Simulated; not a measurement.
System: C$_{2}$H$_{10}$O$_{2}$Si$_{2}$, net charge 0, singlet state. SMILES: C[Si](C)(O)[SiH2]O
Coordinates optimised at B3LYP-D3(BJ)/def2-TZVP:
```xyz
16

C     -0.8720     1.8916    -1.1286
Si    -0.6303     0.2479    -0.2599
C     -2.1352    -0.1194     0.7973
O     -0.3819    -0.9843    -1.3704
Si     1.4099     0.0620     0.9036
O      2.0191    -1.4350     0.5191
H     -0.0306     2.1188    -1.7854
H     -1.7854     1.8942    -1.7301
H     -0.9564     2.7022    -0.4000
H     -2.0387    -1.0820     1.3026
H     -3.0485    -0.1406     0.1958
H     -2.2634     0.6494     1.5635
H     -1.0798    -1.1994    -1.9947
H      2.3640     1.1361     0.5145
H      1.2591     0.1357     2.3785
H      1.6121    -1.8322    -0.2589
```
Charge 0, spin multiplicity 1.


Property: enthalpy of formation at 298 K (from the atomisation energy, B3LYP-D3(BJ)/def2-TZVP harmonic zero-point and thermal terms from the program, and the atoms' enthalpies of formation in the G2/97 table, which holds older values for B and Si; no spin-orbit terms, and no core term in the frozen-core levels), in kcal/mol. Valence correlation only, unless marked. Open shells are spin-unrestricted. No spin-orbit coupling. Non-relativistic. The coupled-cluster limit lacks core correlation, which all-electron functionals hold. CBS marks a two-point X^-3 extrapolation of the correlation energy; Hartree-Fock from the larger set.

| level | program | enthalpy of formation at 298 K (kcal/mol) |
|---|---|---|
| HF/cc-pV(Q+d)Z | unnamed code | 202.2 |
| PBE/def2-TZVPD | unnamed code | -161.6 |
| revPBE/def2-TZVPD | unnamed code | -115.6 |
| B3LYP-D3(BJ)/def2-TZVPD | unnamed code + dftd3 | -158.4 |

Problem. What does CCSD(T)/CBS(cc-pV(T+d)Z,cc-pV(Q+d)Z) give?

Solution. -166.4 kcal/mol
